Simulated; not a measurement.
We consider 1T (CdI2-type) PdTe2, described by rVV10 (plane waves, PAW).

Question: Predict the interlayer binding energy and layer repeat distance.

Answer: 
- interlayer binding energy = 47.5 meV/Å²
- layer repeat distance = 5.288 Å

Note: the volume lies 8 % above that of the published cell.

Spin–orbit coupling is not included.

The computed numbers hold no vibrational or temperature effects.
